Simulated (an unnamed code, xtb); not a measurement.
Pulling on the O1–H2 bond in H2O (SMILES O) (multiplicity 1 held, fragments rigid). Energies count from the point at 0.963 Å.
Geometry at that point (charge 0, multiplicity 1):
| atom | x (Å) | y (Å) | z (Å) |
|---|---|---|---|
| O | -0.0006 | 0.1169 | 0.0000 |
| H | -0.7628 | -0.4711 | 0.0000 |
| H | 0.7672 | -0.4639 | 0.0000 |

R- and RO- levels are restricted; in cc, def2 and unpolarised 6-31G sets they are followed outwards from rest. Active spaces are followed from a long bond inwards. Levels need not reach the same state.

Frozen-core correlation.

Programs: unnamed code; xtb for the GFN methods. Values without a source in brackets are computed. The GFN methods have no spin term and hold the electronic entropy of 300 K.

Energies in eV.

| R (Å) | GFN2-xTB | R-CCSD(T)/cc-pVTZ | CASSCF(2,2)/cc-pVTZ | FIC-NEVPT4(SD) on CASSCF(2,2)/cc-pVTZ | FIC-MRCISD+Q on CASSCF(2,2)/cc-pVTZ |
|---|---|---|---|---|---|
| 0.770 | 1.45 | 1.51 | 1.51 | 1.51 | 1.51 |
| 0.866 | 0.26 | 0.28 | 0.28 | 0.28 | 0.28 |
| 0.963 | 0.00 | 0.00 | 0.00 | 0.00 | 0.00 |
| 1.059 | 0.18 | 0.21 | 0.20 | 0.22 | 0.22 |
| 1.155 | 0.56 | 0.67 | 0.64 | 0.68 | 0.68 |
| 1.300 | 1.28 | 1.54 | 1.43 | 1.55 | 1.55 |
| 1.444 | 2.06 | 2.40 | 2.19 | 2.42 | 2.42 |
| 1.685 | 3.26 | 3.60 | 3.19 | 3.62 | 3.61 |
| 1.925 | 4.24 | 4.40 | 3.81 | 4.40 | 4.39 |
| 2.214 | 5.11 | 4.88 | 4.18 | 4.90 | 4.89 |
| 2.599 | 5.82 | 5.02 | 4.37 | 5.16 | 5.14 |
| 3.081 | 6.26 | 4.92 | 4.43 | 5.24 | 5.23 |

Doubts at one or more of the structures used: a restricted determinant that unrestricted orbitals would lower (R-CCSD(T)/cc-pVTZ); other coupled-cluster roots lie near (R-CCSD(T)/cc-pVTZ).
